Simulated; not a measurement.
Job for the program: R-wB97M-V/def2-TZVPP on CH6Si (SMILES C[SiH3]), a point of a torsion scan.

Input:
```yaml
crystal:
  periodic: [false, false, false]
  atoms:
    - {symbol: C, position_ang: [-0.98511698, -0.07694306, 0.01537744]}
    - {symbol: Si, position_ang: [0.90906853, 0.07567016, -0.02154274]}
    - {symbol: H, position_ang: [-1.41792122, 0.52207231, 0.81172603]}
    - {symbol: H, position_ang: [-1.30202767, -1.10464272, 0.16600263]}
    - {symbol: H, position_ang: [-1.42565999, 0.26547863, -0.91706996]}
    - {symbol: H, position_ang: [1.51856535, -1.13947561, 0.52428524]}
    - {symbol: H, position_ang: [1.33494107, 1.23426172, 0.76661288]}
    - {symbol: H, position_ang: [1.36556473, 0.24473384, -1.40365558]}
basis:
  gaussian:
    orbitals: def2-TZVPP
hamiltonian:
  xc: {name: wB97M-V}
scf: {lower_state_search: off}
```

Program output:

```
WARN dft: RAYON_NUM_THREADS=1 ignored (pool sized by the plan → 1); use --threads N
Functional definition: wB97M-V
these checks for a lower state are left out or cut short: stability, starts, cluster_reference, orbital_swaps, neighbouring_geometries, increment
integrals: 0.07 GiB planned
825 factors; their error is unknown
integrals: 0.11 GiB planned
217 factors; integrals over basis functions are off by at most 1.3e-5 eV
mean field: 0.69 GiB planned
mean field evaluation 1: about -9008.7402 eV, gradient 3.5e1 eV
mean field evaluation 2: about -9009.8289 eV, gradient 2.6e1 eV
mean field evaluation 4: about -9011.4486 eV, gradient 2.5e-1 eV
mean field evaluation 8: about -9011.4528 eV, gradient 3.1e-2 eV
mean field -9011.45280041 eV, -331.1647822329 hartree, gradient 8.7e-6 eV, S^2 0.000000; 0 other end points of the search recorded, 0 dependent functions left out
reference -9011.45284738 eV, -331.1647839591 hartree; 13, 13 occupied and 144, 144 virtual orbitals, 825 factors
Total energy: -9011.45284738 eV, -331.1647839591 hartree
Checks for a lower state left out: stability, starts, cluster_reference, orbital_swaps, neighbouring_geometries, increment
```

The run converged.

Cost: about 4 core-seconds (a rough figure).
